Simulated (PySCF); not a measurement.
Consider cyclopropanecarboxylic acid, `O=C(O)C1CC1` (C4H6O2). Atom numbers as in the mapped SMILES `[O:1]=[C:2]([OH:3])[CH:4]1[CH2:5][CH2:6]1`. These are map numbers, not IUPAC locants.

Level of theory: ωB97X-D3(BJ)/ma-def2-TZVP single points in PySCF, grid level 2; every species was optimised with PBE0-D3(BJ)/ma-def2-SVP. The prefix ma- adds one diffuse s and one diffuse p function on all atoms but H. Zero-point and thermal terms (298.15 K, 1 bar) come from unscaled PBE0-D3(BJ)/ma-def2-SVP harmonic frequencies, with soft modes damped to free rotors in the entropy.

Q: Rank these of its positions by gas-phase deprotonation enthalpy, most acidic first.
A. C5 (methylene carbon)
B. C4 (carbon α to the carbonyl-type group)
C. O3 (acid OH oxygen)

A: C (1449 kJ/mol), B (1609 kJ/mol), A (1674 kJ/mol).

Q: For O3 (acid OH oxygen), what are ΔE (electronic) and ΔG(298 K) of the loss of the proton?

A: ΔE = 1479 and ΔG = 1417 kJ/mol, beside ΔH = 1449 kJ/mol. The product is `O=C([O-])C1CC1`.

Q: Of those listed, which site of deprotonation is favoured in toluene (IEF-PCM), and by how much?

A: O3 (acid OH oxygen), by 169 kJ/mol over C4 (carbon α to the carbonyl-type group); the gas phase favours the same one.

Timing: the PySCF run behind this (12 atoms in its input) took 22 min of wall time on one thread of Arm Neoverse V1, with a peak memory of 1.2 GiB. The host was shared with other jobs, which can slow a run.
